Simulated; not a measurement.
## Interaction energy ladder

The pair of N$_{2}$ (SMILES N#N, atoms 1–2) and CH$_{3}$NO (SMILES NC=O, atoms 3–8), both closed shells, in one local arrangement (a lower one may exist), relaxed at PBE0-D4/def2-TZVP:

N1  (-0.433, -0.249, -2.483)
N2  (-0.046, 0.313, -3.331)
N3  (-0.359, -0.538, 0.877)
C4  (0.496, 0.491, 1.052)
O5  (0.957, 1.168, 0.164)
H6  (-0.651, -0.783, -0.055)
H7  (-0.705, -1.062, 1.659)
H8  (0.741, 0.661, 2.118)
(Å)

Basis: def2-TZVPPD, with def2-QZVPPD for the basis limit; cores frozen in the correlated methods. B3LYP uses VWN-RPA correlation. Extrapolation: Hartree–Fock as exp(−7.88 √X), correlation as X^−2.97. Interaction energies count from these two fragments, frozen as in the pair, with the counterpoise correction; negative means bound.

(1) What is the interaction energy by CCSD(T) at an estimated basis limit (MP2 extrapolated from triple and quadruple zeta, plus CCSD(T) − MP2 in triple zeta)? (An estimate is asked for; the value comes from the calculation.)

(2) Which atoms make the shortest contact between the fragments?

The T1 diagnostic stays at or below 0.017.

## Answers

(1) The calculation gives: -1.54 kcal/mol. Hartree–Fock alone gives -0.13 kcal/mol at the basis limit. It counts from the two fragments frozen as in the pair.

The same quantity by other methods in triple zeta, and each one's difference from that estimate:
```tsv
method	E_int (kcal/mol)	difference
PBE-D4	-1.73	-0.19
revPBE-D4	-1.23	0.31
BLYP-D4	-1.32	0.22
r2SCAN-D4	-1.46	0.08
B97M-V	-1.63	-0.09
PBE0-D4	-1.58	-0.04
B3LYP-D4	-1.47	0.07
HSE06-D4	-1.59	-0.05
wB97X-V	-1.54	0.00
wB97M-V	-1.43	0.11
B2PLYP	-0.98	0.55
HF	-0.12	1.42
MP2	-1.55	-0.01
CCSD	-1.21	0.33
CCSD(T)	-1.41	0.13
```
Differences are method less estimate.

(2) N1 and H6, 2.50 Å apart.

Basis-set superposition shift (counterpoise-corrected less uncorrected): CCSD(T) 0.36; MP2 0.36; HF 0.03; PBE0-D4 0.06; wB97M-V 0.07 kcal/mol.

For scale, one of the runs: CCSD(T)/def2-TZVPPD, 239 basis functions, launched by `dft run in.yaml --threads 4 --pin off --events-out ev --progress --plain --max-ram 9574MiB`. Hardware: 4 CPU threads of an Intel Xeon 6975P-C, shared host. Wall time 33 s; peak host memory 5.2 GiB.
